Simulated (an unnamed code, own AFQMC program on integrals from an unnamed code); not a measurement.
# Where AFQMC and coupled cluster stand for C₃H₈AlClO, singlet

```xyz
14

C    -0.0917    0.0853    1.7114
C    -0.1175   -0.4452    0.2763
C     1.2649   -0.8927   -0.2057
Al   -0.9818    0.7736   -0.9863
O    -0.5592    0.7368   -2.6308
Cl   -2.4843    2.1296   -0.3689
H     0.5576    0.9721    1.8050
H    -1.0912    0.3773    2.0693
H     0.3025   -0.6743    2.4095
H    -0.7825   -1.3335    0.2599
H     1.9814   -0.0544   -0.2168
H     1.6871   -1.6657    0.4608
H     1.2393   -1.3093   -1.2244
H    -0.9375    1.2713   -3.3306
```

Basis def2-SVP. Only valence electrons are correlated. The unnamed code and our own AFQMC program on the same integrals; the CISD trial comes from CCSD amplitudes, and released means the phaseless constraint is let go. Uncertainties: one standard error, sampling alone.

Determinant: RHF, the one that the program's search chose, which needn't be the lowest solution. The geometry is a PBE0/def2-SVP stationary point of this or a neighbouring charge and spin state.

No full CI on the walks' own integrals is used here. The released AFQMC energy serves as the reference, which it does only where one determinant dominates, the energy is flat over the last release times and near the phaseless one (40 meV or 2 meV an electron, half that with transition metals). On small molecules, where full CI could be run and the noise was under 10 meV, such values lay within 10 meV of it in 19 cases of 20, a flattering rate, since the rule was set on those same cases; what remains of the bias isn't in the error bar.

Cautions: the released value is read at 0.63 1/Eh with a noise of 16 meV, more than in the cases checked, later times being too noisy (meV from the phaseless value at times in 1/Eh: -13 ± 14 at 0.21, -44 ± 17 at 0.42, -19 ± 16 at 0.63, -3 ± 23 at 0.90).

* T1 diagnostic: 0.0103
* weight of the determinant in the CISD state: 0.753
* size of the correlated space: 36 electrons in 118 orbitals

| level | correlation energy (eV) |
| --- | --- |
| MP2 | -22.1391 |
| CCSD | -23.8258 |
| CCSD(T) | -24.4408 |

(1) Estimate where AFQMC with the constraint released lies against CCSD(T) on the same integrals.

(1) 3.27 ± 0.60 mEh below CCSD(T).

Reference: AFQMC with the constraint released, correlation energy -24.530 ± 0.016 eV.

```tsv
level	E − E(reference) (mEh)	share of correlation (%)
CCSD(T)	3.27 ± 0.60	99.64
ph-AFQMC/CISD	0.70 ± 0.70	99.92
```

Released energies are given only where the last usable release times agree within the noise; a slower fall can still hide under it.

Wall-clock times with 14 atoms in the input: CCSD(T)/def2-SVP in the unnamed code, 4.6 s on one NVIDIA H100 GPU, with one thread of AMD EPYC 7R13 (Zen 3). The hosts and some GPUs were shared with other jobs. The unnamed code was a development build.
